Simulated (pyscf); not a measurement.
HF (SMILES F) + HO–SiH₂–O–SiH₃ (SMILES O[SiH2]O[SiH3]) -> F–SiH₂–O–SiH₃ (SMILES F[SiH2]O[SiH3]) + H₂O (SMILES O), a four-centre exchange (singlet surface; F–H, O–Si broken, F–Si, H–O formed). PySCF, gas phase, ωB97X-D3(BJ)/def2-SVP geometries. Energies in kcal/mol from the separated reactants.

Small-basis levels: PySCF, no dispersion term, spherical d functions. Cost: rough CPU time at the saddle relative to B3LYP/6-31G*, from one job on a shared machine.

```csv
level,barrier,reaction energy,cost
HF/STO-3G,23.9,-8.5,0.05
HF/3-21G,-0.7,-13.2,0.07
HF/6-31G*,?,-16.3,0.1
B3LYP/STO-3G,-19.1,-12.1,0.6
B3LYP/LANL2DZ,6.7,-7.6,0.6
PBE/def2-SVP,?,-11.0,2
B3LYP/def2-SVP,7.0,-11.7,1
ωB97M-D3(BJ)/def2-TZVP,?,-10.1,–
```

**Question.** Some entries are withheld; supply them.

**Answer.** 
- HF/6-31G*, barrier: 22.1
- PBE/def2-SVP, barrier: 0.4
- ωB97M-D3(BJ)/def2-TZVP, barrier: 14.5

Against the last row the barrier runs from -33.6 (B3LYP/STO-3G) to +9.4 kcal/mol (HF/STO-3G). This geometry lies under the separated reactants at HF/3-21G, and under both reactants and products at B3LYP/STO-3G, so the entry may be no barrier of that level: it is a single point on another level's saddle. ωB97M-D3(BJ)/def2-TZVP has limits of its own. On the reactant side the descent ends in a bound adduct, 8.8 kcal/mol under the separated species and 23.6 kcal/mol under the saddle at ωB97X-D3(BJ)/def2-TZVP. This is the saddle that the search found; another between the same sides may lie lower.
